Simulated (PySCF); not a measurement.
**BH2Cl− (SMILES [BH2-]Cl) at UCCSDT/STO-3G**

Aim: the energy change on altering one bond length of BH2Cl− at UCCSDT/STO-3G, from 2 runs. The job is set up through a Python script.

The results are computed with PySCF 2.14.0.

13 further runs of the same task are left out: 13 set aside as unsound or not needed.

### Step 1. The structure to begin with

BH2Cl− has 4 atoms, charge -1, and is taken as a doublet. As SMILES, `[BH2-]Cl`. Geometry: relaxed at GFN2-xTB.

Bond lengths: B1–Cl2 1.923 Å, B1–H3 1.212 Å, B1–H4 1.212 Å. Angles: Cl2–B1–H3 107.8°, Cl2–B1–H4 107.8°, H3–B1–H4 115.8°.

### Step 2. A single-point energy at UCCSDT/STO-3G

Input file run.py:

```python
# [BH2-]Cl
from pyscf import gto, scf, cc

molecule = gto.M(
    atom='''
B   -0.072740  -0.194320  -0.337270
Cl   1.390160   0.062360   0.884750
H   -0.963970  -0.752550   0.264630
H   -0.353460   0.884500  -0.812110
''',
    spin=1,
    verbose=4,
    charge=-1,
    basis='sto-3g',
    max_memory=1860,
)

mf = scf.UHF(molecule)
mf.conv_tol = 1e-10
mf.kernel()
if not mf.converged:
    mf = mf.newton().run(mf.mo_coeff, mf.mo_occ)

mycc = cc.CCSDT(mf, frozen=6)
mycc.kernel()
e_tot = mycc.e_tot
print(f'total energy: {e_tot:.8f} hartree')
```

The run is started by

```sh
$ OMP_NUM_THREADS=1 python run.py
```

Log:

```text
PySCF version 2.14.0

[INPUT] num. atoms = 4
[INPUT] num. electrons = 25
[INPUT] charge = -1
[INPUT] spin (= nelec alpha-beta = 2S) = 1
[INPUT] symmetry False subgroup None
[INPUT] Mole.unit = angstrom
[INPUT] Symbol           X                Y                Z      unit          X                Y                Z       unit  Magmom
[INPUT]  1 B     -0.072740000000  -0.194320000000  -0.337270000000 AA   -0.137458678301  -0.367211580525  -0.637347930032 Bohr   0.0
[INPUT]  2 Cl     1.390160000000   0.062360000000   0.884750000000 AA    2.627021669325   0.117843321128   1.671935188709 Bohr   0.0
[INPUT]  3 H     -0.963970000000  -0.752550000000   0.264630000000 AA   -1.821639292297  -1.422113395041   0.500078224344 Bohr   0.0
[INPUT]  4 H     -0.353460000000   0.884500000000  -0.812110000000 AA   -0.667942595989   1.671462757178  -1.534665483021 Bohr   0.0

nuclear repulsion = 35.0185066390499
number of shells = 10
number of NR pGTOs = 48
number of NR cGTOs = 16
basis = sto-3g
ecp = {}

******** <class 'pyscf.scf.uhf.UHF'> ********
method = UHF
initial guess = minao
damping factor = 0
level_shift factor = 0
DIIS = <class 'pyscf.scf.diis.CDIIS'>
diis_start_cycle = 1
diis_space = 8
diis_damp = 0
SCF conv_tol = 1e-10
SCF conv_tol_grad = None
SCF max_cycles = 50
direct_scf = True
direct_scf_tol = 1e-13
number electrons alpha = 13  beta = 12
Set gradient conv threshold to 1e-05
init E= -479.516539534513
[... the frontier-level lines of each cycle are left out ...]

cycle= 1 E= -479.958758909445  delta_E= -0.442  |g|= 0.14  |ddm|= 1.58
cycle= 2 E= -479.984046936552  delta_E= -0.0253  |g|= 0.0482  |ddm|=  0.3
cycle= 3 E= -479.988030889708  delta_E= -0.00398  |g|= 0.0133  |ddm|= 0.147
cycle= 4 E= -479.98840650186  delta_E= -0.000376  |g|= 0.00602  |ddm|= 0.0434
cycle= 5 E= -479.988496379854  delta_E= -8.99e-05  |g|= 0.00118  |ddm|= 0.0284
cycle= 6 E= -479.988499162027  delta_E= -2.78e-06  |g|= 0.000226  |ddm|= 0.0048
cycle= 7 E= -479.988499255875  delta_E= -9.38e-08  |g|= 5.73e-05  |ddm|= 0.00063
cycle= 8 E= -479.988499262419  delta_E= -6.54e-09  |g|= 1.2e-05  |ddm|= 0.000217
cycle= 9 E= -479.988499262738  delta_E= -3.19e-10  |g|= 3.52e-06  |ddm|= 4.85e-05
cycle= 10 E= -479.988499262772  delta_E= -3.4e-11  |g|= 1.18e-06  |ddm|= 1.63e-05
Extra cycle  E= -479.988499262775  delta_E= -2.84e-12  |g|= 6.91e-07  |ddm|= 3.26e-06
converged SCF energy = -479.988499262775  <S^2> = 0.7551466  2S+1 = 2.00514

******** <class 'pyscf.cc.uccsdt.UCCSDT'> ********
UCCSDT nocc = (np.int64(7), np.int64(6)), nmo = (10, 10)
Allocating only the i<=j<=k part of the T3 amplitude in memory
frozen orbitals 6
max_cycle = 50
conv_tol = 1e-07
conv_tol_normt = 1e-06
diis with the T3 amplitude
diis_space = 6
diis_start_cycle = 0
diis_start_energy_diff = 1e+09
einsum_backend: numpy
_make_eris_incore_UCCSDT
blksize_o_aaa     7    blksize_v_aaa     4
blksize_o_aab     7    blksize_v_aab     4

WARN: A large `blksize_v_aaa` is being used, which may cause large memory consumption
      for storing contraction intermediates. If memory is sufficient, consider using
      `pyscf.cc.uccsdt_highm.UCCSDT` instead.

WARN: A large `blksize_v_aab` is being used, which may cause large memory consumption
      for storing contraction intermediates. If memory is sufficient, consider using
      `pyscf.cc.uccsdt_highm.UCCSDT` instead.

Approximate memory usage estimate
    T3 memory                27.5 KB
    R3 memory                27.5 KB
    ERIs memory               234 KB
    T1-ERIs memory            234 KB
    Intermediates memory      234 KB
    Block workspace           172 KB
Total estimated memory        957 KB
Init t2, MP2 energy = -0.0315509213446556
Init E_corr(UCCSDT) = -0.0315509213452677
cycle =  1  E_corr(UCCSDT) = -0.040349202805  dE = -8.798281459299e-03  norm(d tamps) = 4.16223601e-02
cycle =  2  E_corr(UCCSDT) = -0.043798842165  dE = -3.449639360133e-03  norm(d tamps) = 1.78439836e-02
cycle =  3  E_corr(UCCSDT) = -0.046069803519  dE = -2.270961354775e-03  norm(d tamps) = 8.82601451e-03
cycle =  4  E_corr(UCCSDT) = -0.046256835261  dE = -1.870317420011e-04  norm(d tamps) = 2.89038877e-03
cycle =  5  E_corr(UCCSDT) = -0.046252629611  dE =  4.205650899154e-06  norm(d tamps) = 1.48927092e-03
cycle =  6  E_corr(UCCSDT) = -0.046260628686  dE = -7.999075503209e-06  norm(d tamps) = 3.45417966e-04
cycle =  7  E_corr(UCCSDT) = -0.046262454375  dE = -1.825689292342e-06  norm(d tamps) = 1.20064476e-04
cycle =  8  E_corr(UCCSDT) = -0.046262562347  dE = -1.079714417526e-07  norm(d tamps) = 4.13096440e-05
cycle =  9  E_corr(UCCSDT) = -0.046262488908  dE =  7.343930626819e-08  norm(d tamps) = 1.88559072e-05
cycle = 10  E_corr(UCCSDT) = -0.046262433140  dE =  5.576762170806e-08  norm(d tamps) = 5.69936978e-06
cycle = 11  E_corr(UCCSDT) = -0.046262411089  dE =  2.205125951282e-08  norm(d tamps) = 2.49554835e-06
cycle = 12  E_corr(UCCSDT) = -0.046262386432  dE =  2.465708821148e-08  norm(d tamps) = 1.00715690e-06
cycle = 13  E_corr(UCCSDT) = -0.046262360244  dE =  2.618705399055e-08  norm(d tamps) = 5.05740336e-07
UCCSDT converged
E(UCCSDT) = -480.0347616230193   E_corr = -0.04626236024448321
E_corr(same-spin) = -0.00158885529827968
E_corr(oppo-spin) = -0.0446735049462035
total energy: -480.03476162 hartree
```

Run time: 0.83 s. Hardware: 1 thread of Arm Neoverse V2, shared host; peak memory 0.1 GiB.

### Step 3. The distorted shape

Input file input.py:

```python
from pyscf import gto, cc

mol = gto.M(
    atom='''
B     -3.454863    -0.949283    -3.408510
Cl     2.627022     0.117843     1.671935
H     -5.139044    -2.004185    -2.271084
H     -3.985347     1.089391    -4.305828
''',
    basis='sto-3g',
    verbose=3,
    max_memory=1860,
    spin=1,
    charge=-1,
    unit='bohr',
)

hf = mol.UHF()
hf.conv_tol = 1e-10
hf.kernel()
if not hf.converged:
    hf = hf.newton().run(hf.mo_coeff, hf.mo_occ)

mycc = cc.CCSDT(hf, frozen=6)
mycc.kernel()
e_tot = mycc.e_tot
print('E(%s) = %.9f' % ('CCSDT', e_tot))
```

The run is started by

```sh
$ OMP_NUM_THREADS=1 python input.py
```

Log:

```text
converged SCF energy = -479.890477401602  <S^2> = 0.75150389  2S+1 = 2.0015033
_make_eris_incore_UCCSDT

WARN: A large `blksize_v_aaa` is being used, which may cause large memory consumption
      for storing contraction intermediates. If memory is sufficient, consider using
      `pyscf.cc.uccsdt_highm.UCCSDT` instead.

WARN: A large `blksize_v_aab` is being used, which may cause large memory consumption
      for storing contraction intermediates. If memory is sufficient, consider using
      `pyscf.cc.uccsdt_highm.UCCSDT` instead.

UCCSDT converged
E(UCCSDT) = -479.9291701699443   E_corr = -0.03869276834238727
E_corr(same-spin) = -0.000403265424322412
E_corr(oppo-spin) = -0.0382895029180649
E(CCSDT) = -479.929170170
```

Run time: 1.2 s. Hardware: 1 thread of Arm Neoverse V2, shared host; peak memory 0.12 GiB.

### Step 4. What came out

Level: UCCSDT/STO-3G, 6 core orbitals frozen.

```
                                                                   quantity          value
                                                  first shape: total energy  -480.03476 Eh
    first shape: HOMO energy (Hartree–Fock orbitals) (highest over α and β)        1.42 eV
     first shape: LUMO energy (Hartree–Fock orbitals) (lowest over α and β)       17.61 eV
                   first shape: correlation energy (6 core orbitals frozen)      -46.3 mEh
                             first shape: ⟨S²⟩ of the reference determinant          0.755
                                                 first shape: T1 diagnostic          0.006
                                              distorted shape: total energy  -479.92917 Eh
distorted shape: HOMO energy (Hartree–Fock orbitals) (highest over α and β)        1.55 eV
 distorted shape: LUMO energy (Hartree–Fock orbitals) (lowest over α and β)        9.81 eV
               distorted shape: correlation energy (6 core orbitals frozen)      -38.7 mEh
                         distorted shape: ⟨S²⟩ of the reference determinant          0.752
                                             distorted shape: T1 diagnostic          0.003
         energy change with the B1–Cl2 bond stretched from 1.923 to 4.231 Å       2.873 eV
```

In words: With the B1–Cl2 bond stretched from 1.923 to 4.231 Å the energy rises by 2.87 eV (277 kJ/mol). The first shape isn't relaxed at this level, so the change isn't measured from a minimum. The minimal basis adds a large error of its own. The HOMO (first shape) lies at positive energy, 1.42 eV: the electron is unbound at this level or held by a compact basis; values depend on the basis. Mulliken charges (distorted shape) of the mean-field density run from -1.00 on Cl2 to +0.19 on B1; they depend strongly on the basis. The HOMO (distorted shape) lies at positive energy, 1.55 eV: the electron is unbound at this level or held by a compact basis; values depend on the basis.
